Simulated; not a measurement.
```yaml
crystal:
  periodic: [false, false, false]
  atoms:
    - {symbol: C, position_ang: [-0.921784, 0.344062, -1.115671]}
    - {symbol: C, position_ang: [0.017421, -0.593686, 0.011452]}
    - {symbol: C, position_ang: [0.873824, -0.103347, 0.885334]}
    - {symbol: Cl, position_ang: [-0.442677, 0.776002, 2.108907]}
    - {symbol: Cl, position_ang: [1.853409, 1.333347, 0.470974]}
    - {symbol: H, position_ang: [-0.068519, 0.996043, -1.424519]}
    - {symbol: H, position_ang: [-1.600377, 0.728597, -0.523603]}
    - {symbol: H, position_ang: [-1.137528, -0.314500, -1.837309]}
    - {symbol: H, position_ang: [0.816314, -1.173487, -0.686369]}
    - {symbol: H, position_ang: [-0.596254, -1.381123, 0.270049]}
    - {symbol: H, position_ang: [1.335416, -0.717339, 1.535763]}
basis:
  gaussian: {orbitals: pcseg-2}
hamiltonian: {xc: {name: wPBEh}}
scf: {lower_state_search: light}
output: {forces: true}
```

```sh
$ dft run in.yaml --threads 4 --pin off --events-out ev --progress --plain --max-ram 10444MiB
```

It prints (some lines left out):

```
Functional definition: wPBEh
1338 factors; their error is unknown
95 factors; integrals over basis functions are off by at most 3.2e-7 eV
mean field evaluation 1: about -28233.3822 eV, gradient 6.4e1 eV
mean field evaluation 2: about -28223.3061 eV, gradient 8.7e1 eV
mean field evaluation 4: about -28242.9430 eV, gradient 7.2e0 eV
mean field evaluation 8: about -28243.0705 eV, gradient 2.8e-1 eV
mean field evaluation 16: about -28243.1936 eV, gradient 6.9e-3 eV
mean field -28243.19362715 eV, -1037.9182218734 hartree, gradient 4.9e-5 eV, S^2 0.000000; 0 other end points of the search recorded, 0 dependent functions left out
reference -28243.19367103 eV, -1037.9182234862 hartree; 29, 29 occupied and 213, 213 virtual orbitals, 1338 factors
Total energy: -28243.19367103 eV, -1037.9182234862 hartree
Atom 0 at    -0.921784     0.344062    -1.115671 Å, force     8.355353    -0.893480     2.389905 eV/Å
Atom 1 at     0.017421    -0.593686     0.011452 Å, force    -1.637597    -2.356488   -10.211177 eV/Å
Atom 2 at     0.873824    -0.103347     0.885334 Å, force    -0.230925     7.033697     4.225934 eV/Å
Atom 3 at    -0.442677     0.776002     2.108907 Å, force     0.519400    -0.383170     0.445300 eV/Å
Atom 4 at     1.853409     1.333347     0.470974 Å, force     0.335205    -0.996196    -0.389419 eV/Å
Atom 5 at    -0.068519     0.996043    -1.424519 Å, force    -1.437298     0.161583    -0.122998 eV/Å
Atom 6 at    -1.600377     0.728597    -0.523603 Å, force    -3.740025     2.283940     2.282765 eV/Å
Atom 7 at    -1.137528    -0.314500    -1.837309 Å, force    -1.349110    -2.221374    -2.599400 eV/Å
Atom 8 at     0.816314    -1.173487    -0.686369 Å, force    -1.574714     0.855630     0.611815 eV/Å
Atom 9 at    -0.596254    -1.381123     0.270049 Å, force    -1.187431    -1.512346     1.427753 eV/Å
Atom 10 at     1.335416    -0.717339     1.535763 Å, force     1.947141    -1.971798     1.939520 eV/Å
Dipole moment:     0.077254    -0.509330    -0.424588 e Å
```

Run time 4.8 s (4 threads of an Arm Neoverse V1 on a shared host); peak host memory 0.73 GiB.
